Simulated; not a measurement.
The input, for the program:

```yaml
crystal:
  periodic: [false, false, false]
  atoms:
    - {symbol: B, position_ang: [0.000000, 0.000000, 1.776800]}
    - {symbol: Si, position_ang: [0.000000, 0.000000, -0.085500]}
    - {symbol: N, position_ang: [0.000000, 0.000000, -1.691300]}
basis:
  gaussian: {orbitals: cc-pVDZ}
magnetization: {spin_polarized: false}
correlation: {method: ccsdt_q, electrons: outside_noble_gas}
```

```sh
$ dft run in.yaml --threads 1 --pin off --events-out ev --progress --plain --max-ram 2393MiB
```

Question: Roughly how long does this take on 1 thread of Arm Neoverse V2, shared host, and how much host memory?

Answer: 11 s wall and 0.21 GiB.

```
836 factors; integrals over basis functions are off by at most 1.6e-7 eV
mean field evaluation 1: about -9997.2990 eV, gradient 5.5e1 eV
mean field evaluation 2: about -9997.3026 eV, gradient 5.5e1 eV
mean field evaluation 4: about -10006.7033 eV, gradient 8.6e0 eV
mean field evaluation 8: about -10007.2152 eV, gradient 2.4e-1 eV
mean field evaluation 16: about -10006.6990 eV, gradient 8.5e0 eV
mean field evaluation 32: about -10002.6454 eV, gradient 2.5e-2 eV
mean field evaluation 64: about -10002.7399 eV, gradient 2.2e0 eV
mean field evaluation 96: about -9997.0706 eV, gradient 6.2e-1 eV
mean field evaluation 128: about -10002.6409 eV, gradient 8.1e-1 eV
mean field evaluation 160: about -9995.9888 eV, gradient 1.6e-4 eV
...
cycle  15  -10.86519488 eV  change   -1.8e-4 eV  update   1.4e-4
cycle  16  -10.86516376 eV  change    3.1e-5 eV  update   1.3e-4
cycle  17  -10.86494354 eV  change    2.2e-4 eV  update   5.4e-5
cycle  18  -10.86492053 eV  change    2.3e-5 eV  update   3.1e-5
cycle  19  -10.86491672 eV  change    3.8e-6 eV  update   2.3e-5
cycle  20  -10.86489780 eV  change    1.9e-5 eV  update   1.4e-5
cycle  21  -10.86490376 eV  change   -6.0e-6 eV  update   7.3e-6
cycle  22  -10.86491079 eV  change   -7.0e-6 eV  update   4.9e-6
cycle  23  -10.86492069 eV  change   -9.9e-6 eV  update   3.2e-6
cycle  24  -10.86492067 eV  change    2.5e-8 eV  update   1.3e-6
perturbative correction -0.19044855 eV, -0.0069988553 hartree
Total energy: -10018.27084059 eV, -368.1646627637 hartree
```
